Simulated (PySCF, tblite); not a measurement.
# C₂H₃Br: changes of charge, electronic excitations, part 2 of 2

tblite 0.8.0 and PySCF 2.14.0. Atoms count from 0. Earlier steps stand in the parts before.

## Step 11: Harmonic vibrations (C₂H₃Br+ (doublet), [CH2]C=[Br+]): PBE0-D3(BJ)/def2-SVP

The job: settings as JSON, then the geometry in Å.

```
{"job": {"xc": "PBE0", "basis": "def2-SVP", "d3": "d3bj", "grid": 2, "kind": "hessian"}, "charge": 1, "multiplicity": 2}
C     -0.744684    -0.154541     0.093609
C      0.558605     0.292117    -0.065971
Br     1.873960    -0.805342    -0.614051
H     -1.029888    -1.194324    -0.103418
H     -1.515660     0.550910     0.426810
H      0.853003     1.330482     0.130849
```

Standard output:

```text
coarse grid: 25112 points
cycle   1  E = -2651.0065946515  dE = -5.119e-01  |g| = 1.962e-01  |ddm| = 1.794e+00
cycle   2  E = -2650.9949748408  dE =  1.162e-02  |g| = 2.544e-01  |ddm| = 4.846e-01
cycle   3  E = -2651.0277170969  dE = -3.274e-02  |g| = 6.997e-02  |ddm| = 2.767e-01
cycle   4  E = -2651.0299282237  dE = -2.211e-03  |g| = 1.617e-02  |ddm| = 8.829e-02
cycle   5  E = -2651.0300538321  dE = -1.256e-04  |g| = 5.064e-03  |ddm| = 1.978e-02
cycle   6  E = -2651.0300741423  dE = -2.031e-05  |g| = 3.171e-03  |ddm| = 8.208e-03
cycle   7  E = -2651.0300837691  dE = -9.627e-06  |g| = 7.555e-04  |ddm| = 5.345e-03
final grid: 51608 points
cycle   8  E = -2651.0300918283  dE = -1.158e-06  |g| = 6.696e-04  |ddm| = 2.071e-03
cycle   9  E = -2651.0300917982  dE =  3.004e-08  |g| = 9.845e-04  |ddm| = 2.004e-03
cycle  10  E = -2651.0300923649  dE = -5.667e-07  |g| = 2.092e-04  |ddm| = 1.182e-03
cycle  11  E = -2651.0300924479  dE = -8.300e-08  |g| = 1.161e-04  |ddm| = 5.892e-04
cycle  12  E = -2651.0300924611  dE = -1.315e-08  |g| = 3.751e-05  |ddm| = 2.913e-04
cycle  13  E = -2651.0300924619  dE = -7.662e-10  |g| = 9.922e-06  |ddm| = 4.071e-05
cycle  14  E = -2651.0300924619  dE = -5.139e-11  |g| = 2.081e-06  |ddm| = 1.419e-05
converged SCF energy = -2651.0300924619

mode    cm-1
  1     354.4
  2     395.9
  3     722.2
  4     846.4
  5    1011.2
  6    1030.1
  7    1277.1
  8    1353.1
  9    1504.7
 10    3158.3
 11    3215.4
 12    3285.7
ZPE 108.588  H(298)-E 120.957  G(298)-E 36.761 kJ/mol  S 282.39 J/(mol K)
```


Zero-point energy 108.59 kJ/mol (xTB gave 99.29).

## Step 12: Single point (C₂H₃Br): wB97X-D3(BJ)/ma-def2-TZVP

Geometry: PBE0-D3(BJ)/def2-SVP, that of another charge or spin state.

The job: settings as JSON, then the geometry in Å.

```
{"job": {"kind": "sp", "xc": "wB97X", "basis": "ma-def2-TZVP", "d3": "d3bj", "grid": 2}, "charge": 0, "multiplicity": 1}
C     -0.744684    -0.154541     0.093609
C      0.558605     0.292117    -0.065971
Br     1.873960    -0.805342    -0.614051
H     -1.029888    -1.194324    -0.103418
H     -1.515660     0.550910     0.426810
H      0.853003     1.330482     0.130849
```

Standard output:

```text
coarse grid: 25112 points
cycle   1  E = -2652.0937469693  dE = -7.832e-01  |g| = 3.551e-01  |ddm| = 1.859e+00
cycle   2  E = -2652.1027344424  dE = -8.987e-03  |g| = 2.905e-01  |ddm| = 3.865e-01
cycle   3  E = -2652.1181004644  dE = -1.537e-02  |g| = 5.231e-02  |ddm| = 1.786e-01
cycle   4  E = -2652.1187971806  dE = -6.967e-04  |g| = 1.882e-02  |ddm| = 4.497e-02
cycle   5  E = -2652.1188939142  dE = -9.673e-05  |g| = 3.361e-03  |ddm| = 2.435e-02
cycle   6  E = -2652.1189000957  dE = -6.181e-06  |g| = 1.105e-03  |ddm| = 7.629e-03
final grid: 51608 points
cycle   7  E = -2652.1188970618  dE = -6.350e-07  |g| = 6.146e-04  |ddm| = 2.862e-03
cycle   8  E = -2652.1188971768  dE = -1.150e-07  |g| = 5.576e-04  |ddm| = 1.031e-03
cycle   9  E = -2652.1188972426  dE = -6.581e-08  |g| = 1.033e-04  |ddm| = 4.038e-04
cycle  10  E = -2652.1188972531  dE = -1.043e-08  |g| = 8.582e-05  |ddm| = 3.090e-04
cycle  11  E = -2652.1188972558  dE = -2.759e-09  |g| = 7.397e-06  |ddm| = 1.558e-04
converged SCF energy = -2652.1188972558
```

It took 3.8 s on 1 thread of Arm Neoverse V1, shared host; peak memory 0.54 GiB.

## Step 13: Single point (C2H3Br+ (doublet), [CH2]C=[Br+]): wB97X-D3(BJ)/ma-def2-TZVP

Geometry: PBE0-D3(BJ)/def2-SVP.

The job: settings as JSON, then the geometry in Å.

```
{"job": {"kind": "sp", "xc": "wB97X", "basis": "ma-def2-TZVP", "d3": "d3bj", "grid": 2}, "charge": 1, "multiplicity": 2}
C     -0.744684    -0.154541     0.093609
C      0.558605     0.292117    -0.065971
Br     1.873960    -0.805342    -0.614051
H     -1.029888    -1.194324    -0.103418
H     -1.515660     0.550910     0.426810
H      0.853003     1.330482     0.130849
```

Standard output:

```text
final grid: 51608 points
cycle   1  E = -2651.7605256441  dE = -2.379e-02  |g| = 1.410e-01  |ddm| = 3.272e-01
cycle   2  E = -2651.7639606996  dE = -3.435e-03  |g| = 1.074e-01  |ddm| = 1.620e-01
cycle   3  E = -2651.7694265084  dE = -5.466e-03  |g| = 1.993e-02  |ddm| = 7.547e-02
cycle   4  E = -2651.7696408508  dE = -2.143e-04  |g| = 6.524e-03  |ddm| = 1.581e-02
cycle   5  E = -2651.7697299505  dE = -8.910e-05  |g| = 3.308e-03  |ddm| = 1.040e-02
cycle   6  E = -2651.7697717750  dE = -4.182e-05  |g| = 1.348e-03  |ddm| = 9.331e-03
cycle   7  E = -2651.7697788455  dE = -7.071e-06  |g| = 6.940e-04  |ddm| = 4.553e-03
cycle   8  E = -2651.7697798113  dE = -9.658e-07  |g| = 3.159e-04  |ddm| = 1.444e-03
cycle   9  E = -2651.7697801427  dE = -3.313e-07  |g| = 1.389e-04  |ddm| = 1.045e-03
cycle  10  E = -2651.7697802182  dE = -7.557e-08  |g| = 7.721e-05  |ddm| = 4.529e-04
cycle  11  E = -2651.7697802435  dE = -2.530e-08  |g| = 3.302e-05  |ddm| = 3.126e-04
cycle  12  E = -2651.7697802476  dE = -4.111e-09  |g| = 1.511e-05  |ddm| = 1.308e-04
converged SCF energy = -2651.7697802476
```

Run time: 9.9 s. Hardware: 1 thread of Arm Neoverse V1, shared host; peak memory 0.56 GiB.

## Step 14: Single point (C₂H₃Br): wB97X-D3(BJ)/ma-def2-TZVP in dichloromethane

Geometry: PBE0-D3(BJ)/def2-SVP.

The job: settings as JSON, then the geometry in Å.

```
{"job": {"kind": "sp", "xc": "wB97X", "basis": "ma-def2-TZVP", "d3": "d3bj", "grid": 2, "solvent": "dichloromethane"}, "charge": 0, "multiplicity": 1}
C     -0.736676    -0.174612     0.022793
C      0.500752     0.307303    -0.010960
Br     2.032095    -0.768951    -0.186345
H     -0.950205    -1.243692    -0.048539
H     -1.578417     0.516135     0.125173
H      0.736953     1.371575     0.058211
```

Standard output:

```text
final grid: 51608 points
cycle   1  E = -2652.1295806421  dE = -2.904e-04  |g| = 7.209e-03  |ddm| = 9.296e-02
cycle   2  E = -2652.1296113319  dE = -3.069e-05  |g| = 3.519e-03  |ddm| = 2.676e-02
cycle   3  E = -2652.1296158462  dE = -4.514e-06  |g| = 1.871e-03  |ddm| = 7.479e-03
cycle   4  E = -2652.1296172868  dE = -1.441e-06  |g| = 3.830e-04  |ddm| = 5.335e-03
cycle   5  E = -2652.1296173921  dE = -1.053e-07  |g| = 2.331e-04  |ddm| = 1.334e-03
cycle   6  E = -2652.1296174083  dE = -1.620e-08  |g| = 5.183e-05  |ddm| = 3.246e-04
cycle   7  E = -2652.1296174116  dE = -3.326e-09  |g| = 1.538e-05  |ddm| = 3.300e-04
converged SCF energy = -2652.1296174116
```

Wall time 3.3 s (1 thread of Arm Neoverse V1, shared host); peak memory 0.56 GiB.

## Step 15: Single point (C2H3Br+ (doublet), [CH2]C=[Br+]): wB97X-D3(BJ)/ma-def2-TZVP in dichloromethane

Geometry: PBE0-D3(BJ)/def2-SVP.

The job: settings as JSON, then the geometry in Å.

```
{"job": {"kind": "sp", "xc": "wB97X", "basis": "ma-def2-TZVP", "d3": "d3bj", "grid": 2, "solvent": "dichloromethane"}, "charge": 1, "multiplicity": 2}
C     -0.744684    -0.154541     0.093609
C      0.558605     0.292117    -0.065971
Br     1.873960    -0.805342    -0.614051
H     -1.029888    -1.194324    -0.103418
H     -1.515660     0.550910     0.426810
H      0.853003     1.330482     0.130849
```

Standard output:

```text
final grid: 51608 points
cycle   1  E = -2651.8579679735  dE = -3.873e-04  |g| = 1.246e-02  |ddm| = 8.283e-02
cycle   2  E = -2651.8580309434  dE = -6.297e-05  |g| = 1.012e-02  |ddm| = 2.974e-02
cycle   3  E = -2651.8580902568  dE = -5.931e-05  |g| = 2.752e-03  |ddm| = 8.425e-03
cycle   4  E = -2651.8581083734  dE = -1.812e-05  |g| = 1.745e-03  |ddm| = 7.474e-03
cycle   5  E = -2651.8581205299  dE = -1.216e-05  |g| = 9.157e-04  |ddm| = 5.970e-03
cycle   6  E = -2651.8581263471  dE = -5.817e-06  |g| = 3.106e-04  |ddm| = 5.362e-03
cycle   7  E = -2651.8581268100  dE = -4.629e-07  |g| = 9.768e-05  |ddm| = 1.849e-03
cycle   8  E = -2651.8581268265  dE = -1.655e-08  |g| = 4.759e-05  |ddm| = 2.219e-04
cycle   9  E = -2651.8581268336  dE = -7.059e-09  |g| = 2.282e-05  |ddm| = 1.591e-04
converged SCF energy = -2651.8581268336
```

It took 6.4 s on 1 thread of Arm Neoverse V1, shared host; peak memory 0.57 GiB.

## Step 16: Changes of charge: wB97X-D3(BJ)/ma-def2-TZVP

This step combines the energies above: geometries from PBE0-D3(BJ)/def2-SVP, zero-point and thermal terms from PBE0-D3(BJ)/def2-SVP.

The job: settings as JSON, then the geometry in Å.

```
{"job": {"kind": "rx", "dirs": [1], "geom": {"xc": "PBE0", "basis": "def2-SVP", "d3": "d3bj", "grid": 1}, "hess": 1, "level": {"xc": "wB97X", "basis": "ma-def2-TZVP", "d3": "d3bj", "solvents": ["dichloromethane"]}}, "charge": 0, "multiplicity": 1}
C     -0.736676    -0.174612     0.022793
C      0.500752     0.307303    -0.010960
Br     2.032095    -0.768951    -0.186345
H     -0.950205    -1.243692    -0.048539
H     -1.578417     0.516135     0.125173
H      0.736953     1.371575     0.058211
```

Output (the driver's rows laid out field by field):

```text
ionisation and electron attachment, wB97X-D3(BJ)/ma-def2-TZVP // PBE0-D3(BJ)/def2-SVP

row 1
  change                  oxidation
  charge                  1
  multiplicity            2
  vertical_ev             9.8627
  vertical_s2             0.765
  formula                 C2H3Br
  smiles                  [CH2]C=[Br+]
  kept                    yes
  pieces                  1
  point_group             Cs
  adiabatic_electronic_ev 9.7036
  adiabatic_ev            9.6806
  free_energy_ev          9.6609
  s2                      0.764
  bonds_moved             1 2 1.88 1.799; 0 1 1.328 1.387
  spin_on                 0 C 0.513; 2 Br 0.411; 1 C 0.108
  charge_moved            2 Br 0.491; 0 C 0.237
  vertical_back_ev        9.5
  relaxation_parent_ev    0.2036
  relaxation_ion_ev       0.1592
  reorganisation_ev       0.3628
  solution                solvent dichloromethane, absolute_potential_v 7.345, solvation_parent_kj -8.5, solvation_ion_kj -231.95
```

It took 2.6 min on 1 thread of Arm Neoverse V1, shared host; peak memory 0.57 GiB.

Energy taken up on oxidation, or given off on reduction (eV; adiabatic with zero-point energy):

```
                    change       product  vertical  adiabatic  free energy  reorganisation  ⟨S²⟩
oxidation (multiplicity 2)  [CH2]C=[Br+]      9.86       9.68         9.66            0.36  0.76
```

On oxidation to multiplicity 2 charge changes most on Br2 (+0.49 e), C0 (+0.24 e); the spin sits on C0 (0.51), Br2 (0.41), C1 (0.11); the bond C1–Br2 goes from 1.880 to 1.799 Å; the absolute potential is 7.34 V in dichloromethane.

## Step 17: Electronic excitations: TDDFT PBE0/def2-SVPD

The job: settings as JSON, then the geometry in Å.

```
{"job": {"kind": "uv", "xc": "PBE0", "basis": "def2-SVPD", "nstates": 6, "ntriplets": 0}, "charge": 0, "multiplicity": 1}
C     -0.736676    -0.174612     0.022793
C      0.500752     0.307303    -0.010960
Br     2.032095    -0.768951    -0.186345
H     -0.950205    -1.243692    -0.048539
H     -1.578417     0.516135     0.125173
H      0.736953     1.371575     0.058211
```

With the program's defaults for keys left out, this is: TDDFT PBE0/def2-SVPD, vertical, gas phase, core orbitals frozen in the response.

Standard output:

```text
coarse grid: 25112 points
cycle   1  E = -2651.3706442259  dE = -8.810e-01  |g| = 2.395e-01  |ddm| = 3.632e+00
cycle   2  E = -2651.3624109793  dE =  8.233e-03  |g| = 2.918e-01  |ddm| = 6.850e-01
cycle   3  E = -2651.3831331902  dE = -2.072e-02  |g| = 6.868e-02  |ddm| = 3.878e-01
cycle   4  E = -2651.3843976746  dE = -1.264e-03  |g| = 1.449e-02  |ddm| = 1.071e-01
cycle   5  E = -2651.3844440859  dE = -4.641e-05  |g| = 5.813e-03  |ddm| = 3.112e-02
cycle   6  E = -2651.3844551144  dE = -1.103e-05  |g| = 1.242e-03  |ddm| = 1.076e-02
cycle   7  E = -2651.3844553867  dE = -2.722e-07  |g| = 1.748e-04  |ddm| = 1.651e-03
final grid: 51608 points
cycle   8  E = -2651.3844479475  dE = -3.873e-09  |g| = 2.106e-04  |ddm| = 2.813e-03
cycle   9  E = -2651.3844479278  dE =  1.972e-08  |g| = 3.431e-04  |ddm| = 7.146e-04
cycle  10  E = -2651.3844479574  dE = -2.965e-08  |g| = 3.893e-05  |ddm| = 4.219e-04
cycle  11  E = -2651.3844479577  dE = -2.497e-10  |g| = 1.893e-06  |ddm| = 4.679e-05
converged SCF energy = -2651.3844479577

Static polarisability (au): isotropic 47.795, principal 35.290 42.421 65.675

Singlet excitations
state   eV       nm        f      main configurations
  1   5.9347    208.9   0.00080   H->L+1 0.98
  2   6.3580    195.0   0.21110   H->L 0.92
  3   6.4074    193.5   0.00057   H-1->L 0.99
  4   6.7997    182.3   0.00108   H-1->L+1 0.98
  5   7.1264    174.0   0.00066   H->L+2 0.99
  6   7.6777    161.5   0.00050   H->L+3 0.95
```

Run time: 4.5 s. Hardware: 1 thread of Arm Neoverse V1, shared host; peak memory 0.45 GiB.

Frontier orbitals and where they lie:

```
orbital      eV                       atoms
 HOMO−3  -10.54  Br2 31 %, C0 23 %, C1 19 %
 HOMO−2   -9.91  Br2 44 %, C1 32 %, C0 17 %
 HOMO−1   -8.35           Br2 84 %, C1 11 %
   HOMO   -7.47  Br2 46 %, C0 26 %, C1 23 %
   LUMO   -0.46  C1 37 %, C0 36 %, Br2 11 %
 LUMO+1    0.05   Br2 66 %, C1 22 %, C0 5 %
 LUMO+2    0.92  Br2 35 %, C0 23 %, C1 17 %
```

With each of the 6 states as a Gaussian band of 0.4 eV half-width at 1/e, the curve within the window shown has maxima at 195 nm (ε 8,600) L/(mol cm). Beyond the last state computed it falls off for lack of states. The curve at chosen wavelengths:

| nm | ε (L/mol/cm) |
| --- | --- |
| 155 | 12 |
| 158 | 19 |
| 161 | 25 |
| 164 | 30 |
| 167 | 43 |
| 170 | 86 |
| 173 | 221 |
| 176 | 577 |
| 179 | 1334 |
| 182 | 2631 |
| 185 | 4411 |
| 188 | 6332 |
| 191 | 7872 |
| 195 | 8584 |
| 198 | 7977 |
| 201 | 6661 |
| 204 | 5047 |
| 207 | 3500 |
| 210 | 2242 |
| 213 | 1336 |
| 216 | 747 |
| 219 | 395 |
| 222 | 199 |
| 225 | 96 |
| 228 | 45 |
| 231 | 21 |

Further results of this job:

```
           property  computed
  dipole moment (D)      1.44
polarisability (Å³)      7.08
 HOMO–LUMO gap (eV)      7.01
      −ε(HOMO) (eV)      7.47
```

## Step 18: Spectra of the species

The job: settings as JSON, then the geometry in Å.

```
{"job": {"kind": "rx", "dirs": [1], "geom": {"xc": "PBE0", "basis": "def2-SVP", "d3": "d3bj", "grid": 1}, "hess": 1, "level": {"xc": "wB97X", "basis": "ma-def2-TZVP", "d3": "d3bj", "solvents": ["dichloromethane"]}, "spectra": true}, "charge": 0, "multiplicity": 1}
C     -0.736676    -0.174612     0.022793
C      0.500752     0.307303    -0.010960
Br     2.032095    -0.768951    -0.186345
H     -0.950205    -1.243692    -0.048539
H     -1.578417     0.516135     0.125173
H      0.736953     1.371575     0.058211
```

Standard output:

```text
uv C=CBr +0: TDDFT PBE0/def2-SVPD, vertical, gas phase, core orbitals frozen in the response
```

It took 4.5 s on 1 thread of Arm Neoverse V1, shared host; peak memory 0.45 GiB.

This step only lists the spectra that were run on the species above.

## Step 19: Results

This closing draws on all 2 parts.

| quantity | value |
| --- | --- |
| strongest single infrared mode (GFN2-xTB) | 1659 cm⁻¹, 66 km/mol |
| zero-point energy (GFN2-xTB) | 25.6 kcal/mol |
| point group | Cs |
| rotational constants (main isotopes) | 55.12, 4.15, 3.86 GHz |
| surface potential, least and greatest | -0.48 V and 1.25 V |
| ionisation energy (wB97X-D3(BJ)/ma-def2-TZVP) | vertical 9.86 eV, adiabatic 9.68 eV |
| lowest singlet (PBE0/def2-SVPD) | 5.93 eV (209 nm), f = 0.001 |
| brightest single state of those computed | state 2, 6.36 eV, f = 0.211 |

In words: No mode is imaginary among the 12: a minimum at this level. The strongest single mode, at 1659 cm⁻¹, moves mainly C0 and C1. GFN2-xTB is a fitted tight-binding method: band positions and strengths are rough. Its intensities can rank the bands wrongly. Relaxing lowered the energy by 0.021 eV in 2 steps; the close pair that moved most is C0–H4, from 1.077 to 1.094 Å (PBE0/def2-SVP). Steps that list no spin-orbit terms leave them out, which matters at and beside the heavy atoms. At wB97X-D3(BJ)/ma-def2-TZVP, relaxation with the zero-point term after oxidation moves the energy taken up from 9.86 eV (vertical) to 9.68 eV (adiabatic, with zero-point energy). The lowest singlet, at 5.93 eV, is HOMO→LUMO+1 0.98 and is dark; of the 6 states computed, the strongest absorption comes from state 2 at 6.36 eV.
